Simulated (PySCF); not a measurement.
Gas-phase reaction: CH3COOH + 2 C2H6 = 3 C2H4 + 2 H2O

Energies from PySCF, thermal terms from the rigid-rotor harmonic-oscillator model, ideal gas at 1 bar. The comparison is the NASA 1993 polynomial table, which mixes measured and estimated data. † marks an energy on the PBE0/def2-TZVP geometry and frequencies; other levels use their own. 6-31G* has spherical d functions here. All species are closed-shell singlets. B3LYP is the form with VWN-RPA correlation. For this reaction the table lies outside the span of B3LYP, CCSD(T), M06-2X, MP2, PBE0, r2SCAN, ωB97M-V, ωB97X-V in their largest bases here; which side is off was not settled. The harmonic model lacks anharmonicity and excited electronic states, which grow with temperature; levels with a mode under 35 cm⁻¹ are left out. Internal rotation in CH3COOH, C2H6 is treated as a harmonic vibration of one conformer, which makes the entropy rough.

ΔH° and ΔS° at 298 K: table 274 kJ, 294 J/K; B3LYP/def2-TZVP† 289 kJ, 291 J/K; BLYP/def2-TZVP† 265 kJ, 291 J/K; HF/6-31G* 373 kJ, 295 J/K.

Question: With the heat capacities included, give log10 K at 500, 600, 1000, 1600, 2000 K for each.

Answer: 
```tsv
T (K)	table	B3LYP/def2-TZVP†	BLYP/def2-TZVP†	HF/6-31G*
500	-13.1	-14.9	-12.4	-23.4
600	-8.3	-9.8	-7.7	-16.9
1000	1.3	0.3	1.5	-3.8
1600	6.6	5.8	6.5	3.3
2000	8.2	7.5	8.1	5.6
```
Ten kJ in ΔG° is worth 1.04 decades in K at 500 K and 0.26 at 2000 K. Holding ΔH° and ΔS° at their 298 K values would give 8.2 (table), 7.7 (B3LYP/def2-TZVP†), 8.3 (BLYP/def2-TZVP†) at 2000 K.
